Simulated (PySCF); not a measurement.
## Identify the compound

The spectra below were simulated for a compound C₅H₆O.

¹H NMR (600 MHz, computed): δ 7.43 (m, 1H), 6.52 (m, 1H), 6.28 (m, 1H), 2.43 (s, 3H).

¹³C{¹H} NMR (computed): δ 157.1, 145.8, 117.2, 113.5, 16.4.

PySCF calculation with GFN2-xTB structure and PBE0/pcSseg-1 with gauge-including orbitals; gas phase, one averaged value for each set of equivalent atoms, non-relativistic, one computed conformer.

Chemical shifts δ = σref − σ; TMS for ¹H, ¹³C, all at this level.

Question: Deduce the structure.

Answer: 
Rings plus π bonds: 3 (1 ring in the answer). 5 carbon signals for 5 carbons: no two carbons are equivalent. Carbon types of the structure: 1 × C, 3 × CH, 1 × CH3, which accounts for all hydrogens. δC 157.1: substituted aromatic carbon next to the ring oxygen. δC 145.8: aromatic CH next to the ring oxygen. δC 117.2, 113.5: aromatic CH. δC 16.4: methyl carbon on an aromatic ring; aliphatic region, no heteroatom directly attached. δH 7.43: hydrogen on an aromatic CH next to the ring oxygen; the ring current deshields protons in the ring plane. δH 6.52, 6.28: hydrogen on an aromatic CH; the ring current deshields protons in the ring plane. δH 2.43: hydrogen on a methyl carbon on an aromatic ring; benzylic-type position, deshielded by the ring.

These data were computed for `CC1=CC=CO1`.

The data come from this structure; uniqueness wasn't tested.

Shifts are as computed. Against solution values, carbons near 30 ppm lie about +3 ppm off and those near 130 ppm about +5 ppm. Of 246 compounds with measured shifts, 49 miss one by over three times the rms of a fit or turn the order of signals round; such compounds aren't used in these exercises. Multiplicities follow the n + 1 count of equivalent neighbours, as no J values were calculated; m marks all less simple cases, F and P coupling included.

Timing: the PBE0/pcSseg-1 NMR shielding run behind this (12 atoms in its input) took 11 s on one thread of Intel Xeon at 2.3 GHz, with a peak memory of 0.67 GiB. The host was shared, so the time is rough.
